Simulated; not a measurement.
Consider the isomerisation: `FC1C=CC1` → `C#CC(C)F`.

Calculated with an electronic-structure code (gas phase, PBE0-D4/def2-TZVP geometries, no zero-point term in ΔE). CCSD(T)/CBS adds triple-zeta CCSD(T) − MP2 to the extrapolated MP2 energy (def2 sets, frozen cores). Functionals use def2-TZVPP. B3LYP here is the variant with VWN-RPA as its local correlation; programs differ in this.

```csv
level,ΔE (kJ/mol),difference from CCSD(T)/CBS
LDA (SPW92),56.2,33.6
PBE-D4,39.0,16.4
B97M-V,31.7,9.1
r2SCANh-D4,32.0,9.4
r2SCAN0-D4,36.1,13.5
B2PLYP,13.9,-8.7
PBE-QIDH,37.9,15.3
PBE0,43.6,21.0
B3LYP,16.2,-6.4
r2SCANh,31.9,9.3
r2SCAN0,36.0,13.4
RPA@PBE/def2-TZVPP,25.1,2.5
MP2/def2-SVP,19.8,-2.8
SCS-MP2/def2-QZVPP,14.7,-7.9
HF/CBS(def2),10.6,-12.0
MP2/CBS(def2),18.3,-4.3
CCSD(T)/CBS,22.6,0
```

Largest T1 diagnostic among the species: 0.011.

From PBE to PBE0 (25 % exact exchange), in def2-TZVPP and without D4, ΔE moves by +6.0 kJ/mol. Leaving LDA and LC-ωPBE aside and taking each functional with its dispersion term where it has one, the values, not all of them listed here, spread over 32.8 kJ/mol, from BLYP-D4 to HSE06-D4. LDA lies +18.6 kJ/mol from PBE without D4. In def2-TZVPP, CCSD(T) changes the Hartree–Fock value by +11.4 kJ/mol (the triples alone add +0.8 kJ/mol) and MP2 changes it by +7.2 kJ/mol.

CCSD(T)/CBS has its own doubt, a few kJ/mol and more with outer-core shells, so smaller differences from it don't rank the levels.

Wall times of runs on species here (10 atoms): BLYP-D4/def2-TZVPP single point (2 runs), 3.1 s each; HSE06-D4/def2-TZVPP single point, 4.7 s; B97M-V/def2-TZVPP single point (2 runs), 11 to 14 s each; PBE0-D4/def2-TZVP vibrational analysis (2 runs), 3.2 to 3.6 min each. They ran on 2 threads of Arm Neoverse V1 (where recorded). Some hosts were shared, and the program was a development build.
